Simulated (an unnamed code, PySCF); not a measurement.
Gas-phase reaction (SMILES): [SiH3][SiH3] -> 2 [SiH3] (SiH3); the Si-Si bond at the site shown breaks (other sites are not compared here).

Structures are relaxed separately at B3LYP-D3(BJ)/def2-TZVP in the unnamed code. Cores are frozen in the correlated levels unless marked. Open shells are spin-unrestricted. Spin-orbit coupling is left out. Non-relativistic. CBS marks a two-point X^-3 extrapolation of the correlation energy; Hartree-Fock from the larger set. The bracket is a focal-point correction in the basis named. Thermal terms are rigid-rotor harmonic-oscillator values from B3LYP-D3(BJ) frequencies (PySCF) at 298.15 K and 1 atm. 1 Eh = 627.5095 kcal/mol. Electronic entropy comes from spin alone.

```json
[
 {"species": "[SiH3][SiH3]", "E, RI-MP2/CBS(def2-TZVPPD,def2-QZVPPD)+[CCSD(T)-MP2]/def2-TZVPPD (unnamed code) (Eh)": "-581.74048", "E, r2SCAN-D4/def2-TZVPD (unnamed code + dftd4) (Eh)": "-582.53178", "H - E (Eh)": "0.05489", "G - E (Eh)": "0.02381"},
 {"species": "[SiH3] (SiH3)", "E, RI-MP2/CBS(def2-TZVPPD,def2-QZVPPD)+[CCSD(T)-MP2]/def2-TZVPPD (unnamed code) (Eh)": "-290.80665", "E, r2SCAN-D4/def2-TZVPD (unnamed code + dftd4) (Eh)": "-291.20718", "H - E (Eh)": "0.02515", "G - E (Eh)": "0.00052"}
]
```

**Question.** Work out ΔE and ΔH, ΔG, ΔS and the equilibrium constant at 298.15 K at the first level, then ΔH at the second.

**Answer.** 
1. ΔE = [2×(-290.80665)] - [(-581.74048)] = 0.12718 Eh = 79.8 kcal/mol at RI-MP2/CBS(def2-TZVPPD,def2-QZVPPD)+[CCSD(T)-MP2]/def2-TZVPPD.
2. The terms H - E add up to -0.00459 Eh, so ΔH = (0.12718 + (-0.00459))×627.5095 = 76.9 kcal/mol.
3. The terms G - E add up to -0.02277 Eh, so ΔG = 65.5 kcal/mol, and ΔS = (-0.00459 - (-0.02277))×627509.5/298.15 = 38.3 cal/(mol K).
4. log10 K = -ΔG/(RT ln 10) = -48.0, with RT ln 10 = 1.3642 kcal/mol.
5. With ΔH and ΔS taken as constant, ΔG changes sign near ΔH/ΔS = 2010 K, a rough figure that leaves out heat capacities.
6. At r2SCAN-D4/def2-TZVPD the same steps give ΔE = 73.7 and ΔH = 70.8 kcal/mol, a shift of -6.1 from the first level.
7. Tabulated enthalpies of formation ([SiH3][SiH3] 19.1 kcal/mol, G2/97 table; [SiH3] (SiH3) 47.9 kcal/mol, G2/97 table) give ΔH = 76.7, so the errors are +0.2 and -5.9 kcal/mol; the tables hold anharmonic motion, scalar relativity, spin-orbit effects, which both levels lack, and core correlation, which the frozen-core level lacks. G2/97 and CRC values are older and not checked against later work.
